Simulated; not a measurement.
The input, for the program:

```yaml
crystal:
  periodic: [false, false, false]
  atoms:
    - {symbol: Si, position_ang: [0.000000, 0.000000, 0.000000]}
    - {symbol: Mg, position_ang: [0.000000, 0.000000, 8.703000]}
basis:
  gaussian: {orbitals: cc-pVDZ, fitting: {mean_field: def2-universal-jkfit}}
correlation: {method: sc_nevpt2, electrons: valence, active_space: {window: {electrons: 6, orbitals: 2}}}
```

```sh
$ dft run in.yaml --threads 1 --pin off --events-out ev --progress --plain --max-ram 2393MiB
```

Question: One thing in this input was set wrong on purpose, beside settings that are merely unusual. What is the gravest fault, and what does the program do?

Answer: Impossible active window. How the run ends: stopped by an error.
```
240 factors; integrals over basis functions are off by at most 2.8e-1 eV
mean field evaluation 1: about -13289.7982 eV, gradient 3.9e0 eV
mean field evaluation 2: about -13289.9029 eV, gradient 1.0e0 eV
mean field evaluation 4: about -13289.9107 eV, gradient 1.5e-4 eV
mean field evaluation 8: about -13289.9107 eV, gradient 2.2e-2 eV
mean field evaluation 16: about -13289.9110 eV, gradient 3.2e-3 eV
mean field evaluation 32: about -13289.9110 eV, gradient 7.9e-4 eV
mean field -13289.91098812 eV, -488.3952205882 hartree, gradient 8.6e-7 eV, S^2 0.000000; 9 other end points of the search recorded, 0 dependent functions left out; unrestricted orbitals would lower it
reference -13289.91098812 eV, -488.3952205882 hartree; 13, 13 occupied and 23, 23 virtual orbitals, 240 factors
Error: 6 electrons in 2 orbitals form no window around the highest filled level of the reference
```

The run behind this (2 atoms in its input) lasted 0.27 s of wall time on one thread of Arm Neoverse V2. The host was shared, and the program was a development build.
